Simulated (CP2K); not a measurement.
# PM6 run of Si2H5Cl (SMILES [SiH3][SiH2]Cl)

What is the vertical singlet–triplet gap of Si2H5Cl at PM6? 

The results are computed with CP2K 2026.2.

2 further runs of the same task are left out: 2 set aside as unsound or not needed.

### Step 1. Starting point

The species is Si2H5Cl (8 atoms), meant as a singlet with charge 0. As SMILES, `[SiH3][SiH2]Cl`. The coordinates come from a PBE0-D4/def2-TZVP relaxation.

Bond lengths: Si1–Si2 2.338 Å, Si2–Cl3 2.065 Å, Si1–H4 1.488 Å, Si1–H5 1.486 Å, Si1–H6 1.486 Å, Si2–H7 1.485 Å, Si2–H8 1.485 Å. Some angles: Si1–Si2–Cl3 108.7°, Si1–Si2–H7 111.9°, Si1–Si2–H8 111.8°, Cl3–Si2–H7 107.7°, Cl3–Si2–H8 107.7°, Si2–Si1–H4 109.6°, Si2–Si1–H5 109.6°, Si2–Si1–H6 109.6°, H7–Si2–H8 108.8°, H4–Si1–H5 109.3°.

### Step 2. A single-point energy at PM6

Contents of molecule.inp:

```
&GLOBAL
  PROJECT molecule
  RUN_TYPE ENERGY
  PRINT_LEVEL MEDIUM
&END GLOBAL

&FORCE_EVAL
  METHOD QS
  &DFT
    &QS
      METHOD PM6
      EPS_DEFAULT 1.0E-10
      &SE
        &COULOMB
          CUTOFF [angstrom] 50
          RC_RANGE [angstrom] 0
        &END COULOMB
        &EXCHANGE
          CUTOFF [angstrom] 50
          RC_RANGE [angstrom] 0
        &END EXCHANGE
      &END SE
    &END QS
    &POISSON
      PERIODIC NONE
      POISSON_SOLVER ANALYTIC
    &END POISSON
    &SCF
      SCF_GUESS ATOMIC
      EPS_SCF 1.0E-06
      MAX_SCF 80
      ADDED_MOS 4
      &DIAGONALIZATION
        ALGORITHM STANDARD
      &END DIAGONALIZATION
      &MIXING
        METHOD DIRECT_P_MIXING
        ALPHA 0.4
      &END MIXING
    &END SCF
    &PRINT
      &MOMENTS
        PERIODIC F
        REFERENCE COM
        MAX_MOMENT 1
      &END MOMENTS
      &MO ON
        ENERGIES T
        OCCUPATION_NUMBERS T
        NDIGITS 6
        &EACH
          QS_SCF 0
        &END EACH
        ADD_LAST NUMERIC
      &END MO
      &HIRSHFELD OFF
      &END HIRSHFELD
    &END PRINT
  &END DFT
  &SUBSYS
    &CELL
      ABC 14.5 13.8 13
      PERIODIC NONE
    &END CELL
    &COORD
      SCALED T
      Si   0.43822069   0.56662319   0.47184615
      Si   0.52648966   0.43469565   0.52693846
      Cl   0.65464138   0.48439855   0.57171538
      H    0.34535862   0.53244203   0.43933077
      H    0.48457931   0.61436957   0.38340769
      H    0.42801379   0.63719565   0.55741538
      H    0.48406207   0.38513043   0.61659231
      H    0.54054483   0.36280435   0.44341538
    &END COORD
  &END SUBSYS
&END FORCE_EVAL
```

On the command line:

```bash
$ OMP_NUM_THREADS=1 cp2k.psmp -i molecule.inp -o molecule.out
```

The log of the run:

```text
CP2K| version string:                                       CP2K version 2026.2
[...]
 GLOBAL| Method name                                                        CP2K
[...]
 GLOBAL| Run type                                                         ENERGY
[...]
                             - Atoms:                                          8
[...]
                             - Spherical basis functions:                     32
[...]
 Number of electrons:                                                         20
[...]
     1 P_Mix/Diag. 0.40E+00    0.0     0.71395199       -13.8479092288 -1.38E+01
[...]
    17 DIIS/Diag.  0.15E-06    0.0     0.00000067       -17.2265393792 -4.53E-11
  *** SCF run converged in    17 steps ***
  Core-core repulsion energy [eV]:                            697.82472319616625
  Core Hamiltonian energy [eV]:                              -702.30966795505594
  Two-electron integral energy [eV]:                         -928.54606161752395
  Electronic energy [eV]:                                   -1166.58269876381792
  Total energy [eV]:                                         -468.75797556765173
  Atomic reference energy [eV]:                               467.95507795487907
  Heat of formation [kcal/mol]:                               -18.51526027042218
[...]
 SE_DIPOLE| Moment [Debye]          1.56307616       0.31450900       0.52489527
 SE_DIPOLE| Derivative [a.u.]       0.00000000       0.00000000       0.00000000
 ENERGY| Total FORCE_EVAL ( QS ) energy [hartree]            -17.226539379205789
[...]
```

Wall time 0.22 s (1 thread of Arm Neoverse V2, shared host).

### Step 3. The triplet

Contents of mol.inp:

```
&global
 project_name mol
 run_type ENERGY
 print_level MEDIUM
&end global

&force_eval
 method Quickstep
 &dft
  multiplicity 3
  uks T
  ! Quickstep
  &qs
   method PM6
   eps_default 1.0E-10
   &se
    &coulomb
     cutoff [angstrom] 50
     rc_range [angstrom] 0
    &end coulomb
    &exchange
     cutoff [angstrom] 50
     rc_range [angstrom] 0
    &end exchange
   &end se
  &end qs
  &poisson
   periodic NONE
   poisson_solver ANALYTIC
  &end poisson
  &scf
   scf_guess ATOMIC
   eps_scf 1.0E-06
   max_scf 80
   added_mos 4
   &diagonalization
    algorithm STANDARD
   &end diagonalization
   &mixing
    method DIRECT_P_MIXING
    alpha 0.4
   &end mixing
  &end scf
  &print
   &moments
    periodic F
    reference COM
    max_moment 1
   &end moments
   &mo ON
    energies T
    occupation_numbers T
    ndigits 6
    &each
     qs_scf 0
    &end each
    add_last NUMERIC
   &end mo
   &hirshfeld OFF
   &end hirshfeld
  &end print
 &end dft
 ! structure
 &subsys
  &cell
   abc 14.5 13.8 13
   periodic NONE
  &end cell
  &coord
   SCALED T
   Si   0.43822069   0.56662319   0.47184615
   Si   0.52648966   0.43469565   0.52693846
   Cl   0.65464138   0.48439855   0.57171538
   H    0.34535862   0.53244203   0.43933077
   H    0.48457931   0.61436957   0.38340769
   H    0.42801379   0.63719565   0.55741538
   H    0.48406207   0.38513043   0.61659231
   H    0.54054483   0.36280435   0.44341538
  &end coord
 &end subsys
&end force_eval
```

On the command line:

```bash
$ OMP_NUM_THREADS=1 cp2k.psmp mol.inp > mol.out
```

The log of the run:

```text
CP2K| version string:                                       CP2K version 2026.2
[...]
 GLOBAL| Method name                                                        CP2K
[...]
 GLOBAL| Run type                                                         ENERGY
[...]
                             - Atoms:                                          8
[...]
                             - Spherical basis functions:                     32
[...]
 Number of electrons:                                                         11
[...]
     1 P_Mix/Diag. 0.40E+00    0.0     0.40345057       -13.8479092288 -1.38E+01
[...]
    30 DIIS/Diag.  0.18E-06    0.0     0.00000023       -17.1245168740 -2.44E-12
  *** SCF run converged in    30 steps ***
  Core-core repulsion energy [eV]:                            697.82472319616625
  Core Hamiltonian energy [eV]:                              -701.59579163635294
  Two-electron integral energy [eV]:                         -924.42146715128399
  Electronic energy [eV]:                                   -1163.80652521199499
  Total energy [eV]:                                         -465.98180201582875
  Atomic reference energy [eV]:                               467.95507795487907
  Heat of formation [kcal/mol]:                                45.50482778334430
[...]
 SE_DIPOLE| Moment [Debye]          3.01915904      -1.36462003       1.28559889
 SE_DIPOLE| Derivative [a.u.]       0.00000000       0.00000000       0.00000000
 ENERGY| Total FORCE_EVAL ( QS ) energy [hartree]            -17.124516873975718
[...]
```

It took 0.28 s on 1 thread of Arm Neoverse V2, shared host.

### Step 4. Results

Level: PM6.

```
                                        quantity           value
                           singlet: total energy    -17.22654 Eh
                          singlet: dipole moment          1.68 D
                            singlet: HOMO energy        -9.02 eV
                            singlet: LUMO energy        -1.18 eV
                          singlet: HOMO–LUMO gap         7.84 eV
                      singlet: heat of formation  -18.5 kcal/mol
                           triplet: total energy    -17.12452 Eh
                          triplet: dipole moment          3.55 D
     triplet: HOMO energy (highest over α and β)        -6.27 eV
      triplet: LUMO energy (lowest over α and β)        -3.95 eV
                      triplet: heat of formation   45.5 kcal/mol
vertical energy of the triplet above the singlet        2.776 eV
```

At this shape the triplet lies 2.78 eV (64 kcal/mol) above the singlet.
